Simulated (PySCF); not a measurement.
**One shape, several levels: C5H8 (SMILES C1CC2CC12)**

Wanted: a comparison of 6 runs (HF/STO-3G, B3LYP/6-31G*, M06-2X/6-31+G*, PBE/cc-pVDZ, PBE0/def2-SVP) of C5H8. 

The results are computed with PySCF 2.14.0.

## 1. The molecule

The species is C5H8 (13 atoms), meant as a singlet with charge 0. As SMILES, `C1CC2CC12`. The coordinates come from a GFN2-xTB relaxation.

Bond lengths: C1–C2 1.544 Å, C2–C3 1.523 Å, C3–C4 1.497 Å, C1–C5 1.523 Å, C3–C5 1.507 Å, C4–C5 1.497 Å, C1–H6 1.090 Å, C1–H7 1.088 Å, C2–H8 1.088 Å, C2–H9 1.090 Å, C3–H10 1.078 Å, C4–H11 1.080 Å, C4–H12 1.081 Å, C5–H13 1.078 Å. Some angles: C1–C2–C3 89.3°, C2–C1–C5 89.3°, C2–C3–C4 109.2°, C2–C3–C5 90.7°, C4–C3–C5 59.8°, C3–C4–C5 60.5°, C1–C5–C3 90.7°, C1–C5–C4 109.2°, C3–C5–C4 59.8°, C1–C2–H8 113.0°.

## 2. Energy and gradient at HF/STO-3G (run 1)

Input file input.py:

```python
from pyscf import gto, scf

molecule = gto.M(
    atom='''
C   -0.796310   0.698890  -0.638330
C   -0.913190  -0.792950  -0.259580
C    0.184790  -0.596630   0.777860
C    1.417120  -0.085710   0.099570
C    0.298850   0.859730   0.408160
H   -0.491130   0.908360  -1.663760
H   -1.696330   1.266450  -0.412860
H   -1.877630  -1.046960   0.174530
H   -0.680540  -1.505660  -1.050930
H    0.207840  -1.071270   1.745260
H    2.303310   0.000100   0.711110
H    1.616330  -0.361550  -0.926090
H    0.426890   1.727210   1.035060
''',
    charge=0,
    verbose=4,
    max_memory=1860,
    basis='sto-3g',
)

hf = scf.RHF(molecule)
hf.conv_tol = 1e-10
hf.kernel()
if not hf.converged:
    hf = hf.newton().run(hf.mo_coeff, hf.mo_occ)

energy = hf.e_tot
print(f'total energy: {energy:.8f} hartree')
grad = hf.nuc_grad_method().kernel()
dip = hf.dip_moment()
pop, q = hf.mulliken_pop()
```

The run is started by

```sh
$ OMP_NUM_THREADS=1 python input.py
```

Log:

```text
PySCF version 2.14.0

[... 63 lines left out ...]
converged SCF energy = -191.629848014035
total energy: -191.62984801 hartree
[... 11 lines left out ...]
Dipole moment(X, Y, Z, Debye): -0.10002,  0.04678,  0.15316
[... 47 lines left out ...]
charge of   12H =      0.06319
```

It took 3.9 s on 1 thread of Intel Xeon at 2.50GHz (Skylake/Cascade Lake), shared host; peak memory 0.12 GiB.

## 3. Energy and gradient at B3LYP/6-31G(d) (spherical functions) (run 2)

Input file geometry.xyz:

```xyz
13

C     -0.796310     0.698890    -0.638330
C     -0.913190    -0.792950    -0.259580
C      0.184790    -0.596630     0.777860
C      1.417120    -0.085710     0.099570
C      0.298850     0.859730     0.408160
H     -0.491130     0.908360    -1.663760
H     -1.696330     1.266450    -0.412860
H     -1.877630    -1.046960     0.174530
H     -0.680540    -1.505660    -1.050930
H      0.207840    -1.071270     1.745260
H      2.303310     0.000100     0.711110
H      1.616330    -0.361550    -0.926090
H      0.426890     1.727210     1.035060
```

Input file job.py:

```python
# Bicyclo[2.1.0]pentane
from pyscf import gto, dft

mol = gto.M(
    atom='geometry.xyz',
    basis='6-31g*',
    max_memory=1860,
    spin=0,
    verbose=4,
)

ks = dft.RKS(mol, xc='b3lyp')
ks.conv_tol = 1e-10
ks.grids.level = 5
ks.kernel()
if not ks.converged:
    ks = ks.newton().run(ks.mo_coeff, ks.mo_occ)

energy = ks.e_tot
print('E = %.10f Eh' % energy)
grad = ks.nuc_grad_method().kernel()
dip = ks.dip_moment()
pop, q = ks.mulliken_pop()
```

The run is started by

```sh
$ OMP_NUM_THREADS=1 python job.py
```

Log:

```text
PySCF version 2.14.0

[... 81 lines left out ...]
converged SCF energy = -195.27552395506
[... 13 lines left out ...]
Dipole moment(X, Y, Z, Debye): -0.11444,  0.06666,  0.22735
[... 100 lines left out ...]
charge of   12H =      0.12846
```

It took 78 s on 1 thread of Intel Xeon at 2.50GHz (Skylake/Cascade Lake), shared host; peak memory 0.88 GiB.

## 4. Energy and forces at B3LYP/6-31G(d) (Cartesian functions) (run 3)

Input file calc.py:

```python
# Bicyclo[2.1.0]pentane
from pyscf import gto, dft

mol = gto.Mole()
mol.atom = [
    ('C', (-0.796310, 0.698890, -0.638330)),
    ('C', (-0.913190, -0.792950, -0.259580)),
    ('C', (0.184790, -0.596630, 0.777860)),
    ('C', (1.417120, -0.085710, 0.099570)),
    ('C', (0.298850, 0.859730, 0.408160)),
    ('H', (-0.491130, 0.908360, -1.663760)),
    ('H', (-1.696330, 1.266450, -0.412860)),
    ('H', (-1.877630, -1.046960, 0.174530)),
    ('H', (-0.680540, -1.505660, -1.050930)),
    ('H', (0.207840, -1.071270, 1.745260)),
    ('H', (2.303310, 0.000100, 0.711110)),
    ('H', (1.616330, -0.361550, -0.926090)),
    ('H', (0.426890, 1.727210, 1.035060)),
]
mol.verbose = 4
mol.charge = 0
mol.cart = True
mol.max_memory = 1860
mol.basis = '6-31g*'
mol.build()

mf = dft.RKS(mol, xc='b3lyp')
mf.grids.level = 5
mf.conv_tol = 1e-10
mf.kernel()
if not mf.converged:
    mf = mf.newton().run(mf.mo_coeff, mf.mo_occ)

e_final = mf.e_tot
print('E = %.10f Eh' % e_final)
grad = mf.nuc_grad_method().kernel()
mf.analyze()
```

The run is started by

```sh
$ OMP_NUM_THREADS=1 python calc.py
```

Log:

```text
PySCF version 2.14.0

[... 110 lines left out ...]
MO #6   energy= -0.894309105597506 occ= 2
[... 16 lines left out ...]
MO #23  energy= 0.140348309449966  occ= 0
[... 16 lines left out ...]
MO #40  energy= 0.627337136817213  occ= 0
[... 16 lines left out ...]
MO #57  energy= 1.18232409382082   occ= 0
[... 16 lines left out ...]
MO #74  energy= 2.13140662681698   occ= 0
[... 16 lines left out ...]
MO #91  energy= 4.67502671918914   occ= 0
[... 107 lines left out ...]
Dipole moment(X, Y, Z, Debye): -0.11450,  0.06686,  0.22812
```

Wall time 71 s (1 thread of Intel Xeon at 2.50GHz (Skylake/Cascade Lake), shared host); peak memory 0.93 GiB.

Runs 4 to 5 aren't shown in full; the table further down has their settings and results.

## 5. Energy and forces at PBE0/def2-SVP (run 6)

Input file input.py:

```python
from pyscf import gto, dft

mol = gto.M(
    atom='''
C   -0.796310   0.698890  -0.638330
C   -0.913190  -0.792950  -0.259580
C    0.184790  -0.596630   0.777860
C    1.417120  -0.085710   0.099570
C    0.298850   0.859730   0.408160
H   -0.491130   0.908360  -1.663760
H   -1.696330   1.266450  -0.412860
H   -1.877630  -1.046960   0.174530
H   -0.680540  -1.505660  -1.050930
H    0.207840  -1.071270   1.745260
H    2.303310   0.000100   0.711110
H    1.616330  -0.361550  -0.926090
H    0.426890   1.727210   1.035060
''',
    spin=0,
    max_memory=1860,
    verbose=4,
    basis='def2-svp',
)

mf = dft.RKS(mol)
mf.xc = 'pbe0'
mf.conv_tol = 1e-10
mf.grids.level = 5
mf.kernel()
if not mf.converged:
    mf = mf.newton().run(mf.mo_coeff, mf.mo_occ)

etot = mf.e_tot
print('E = %.10f Eh' % etot)
grad = mf.nuc_grad_method().kernel()
mf.analyze()
```

The run is started by

```sh
$ OMP_NUM_THREADS=1 python input.py
```

Log:

```text
PySCF version 2.14.0

[... 112 lines left out ...]
MO #10  energy= -0.535785564826147 occ= 2
[... 19 lines left out ...]
MO #30  energy= 0.228611388952505  occ= 0
[... 19 lines left out ...]
MO #50  energy= 0.714839126402144  occ= 0
[... 19 lines left out ...]
MO #70  energy= 1.67141123559943   occ= 0
[... 19 lines left out ...]
MO #90  energy= 2.2099041794535    occ= 0
[... 19 lines left out ...]
MO #110 energy= 3.30607211275052   occ= 0
[... 126 lines left out ...]
Dipole moment(X, Y, Z, Debye): -0.12812,  0.06272,  0.20750
```

It took 93 s on 1 thread of Intel Xeon at 2.50GHz (Skylake/Cascade Lake), shared host; peak memory 1.1 GiB.

## 6. All runs side by side

```tsv
run	level	integration grid	Cartesian functions	energy (Eh)	dipole moment (D)	HOMO energy (eV)	LUMO energy (eV)	wall time
1	HF/STO-3G	–	no	-191.629848	0.19	-9.17	12.84	3.9 s
2	B3LYP/6-31G* (spherical functions)	5	no	-195.275524	0.26	-6.95	2.76	78 s
3	B3LYP/6-31G* (Cartesian functions)	5	yes	-195.278839	0.26	-6.95	2.76	71 s
4	M06-2X/6-31+G* (spherical functions)	5	no	-195.187101	0.27	-8.57	0.65	2.3 min
5	PBE/cc-pVDZ	5	no	-195.016061	0.26	-6.06	1.24	1.9 min
6	PBE0/def2-SVP	5	no	-194.908754	0.25	-7.44	2.11	93 s
```

## 7. Outcome

```
                       quantity          value
            run 6: total energy  -194.90875 Eh
           run 6: dipole moment         0.25 D
             run 6: HOMO energy       -7.44 eV
             run 6: LUMO energy        2.11 eV
           run 6: HOMO–LUMO gap        9.56 eV
run 6: largest force on an atom     0.600 eV/Å
```

What this shows: The dipole moment (its size) runs from 0.19 D (HF/STO-3G) to 0.27 D (M06-2X/6-31+G*). The two ends differ in method and basis. The HOMO–LUMO gap runs from 7.30 eV (PBE/cc-pVDZ) to 22.01 eV (HF/STO-3G). Totals of different functionals can't be ranked against each other. In run 1 the basis is minimal, so the values are rough. All runs together took 8.3 min, the longest 2.3 min.
